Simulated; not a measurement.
CH$_{4}$S, triplet, at the geometry of the source list (a higher spin typed on purpose: for a closed-shell molecule this is an excited state). Base run: CCSD(T)/def2-SVP.

The program was given this input:
Input:
```yaml
crystal:
  periodic: [false, false, false]
  atoms:
    - {symbol: C, position_ang: [-0.50390000, -0.01360000, 0.01140000]}
    - {symbol: S, position_ang: [1.12520000, 0.78930000, -0.10180000]}
    - {symbol: H, position_ang: [-0.59580000, -0.52580000, 0.96380000]}
    - {symbol: H, position_ang: [-1.23950000, 0.78140000, -0.05410000]}
    - {symbol: H, position_ang: [-0.63110000, -0.70500000, -0.81550000]}
    - {symbol: H, position_ang: [1.84520000, -0.32630000, -0.00380000]}
basis:
  gaussian:
    orbitals: def2-SVP
magnetization: {spin_polarized: true, initial_magnetization: 2}
correlation: {method: ccsd_t}
```

Variants of this job, named by their change:

```tsv
change	ΔE vs base (mEh)	MP2 correlation (Eh)	CC correlation without the perturbative part (Eh)	basis functions
base	0.000	-0.26919	-0.30748	52
method = rpa	-21.288	-	-	52
accuracy = high	-0.004	-0.26919	-0.30747	52
diis_vectors = 2	0.000	-0.26919	-0.30747	52
electrons = outside_noble_gas	0.000	-0.26919	-0.30748	52
method = bccd_t	-0.166	-0.26919	-0.30703	52
lower_state_search = off	0.000	-0.26919	-0.30748	52
method = ccsd	8.455	-0.26919	-0.30748	52
electrons = all	-11.770	-0.28168	-0.31895	52
method = bccd	8.903	-0.26919	-0.30703	52
```
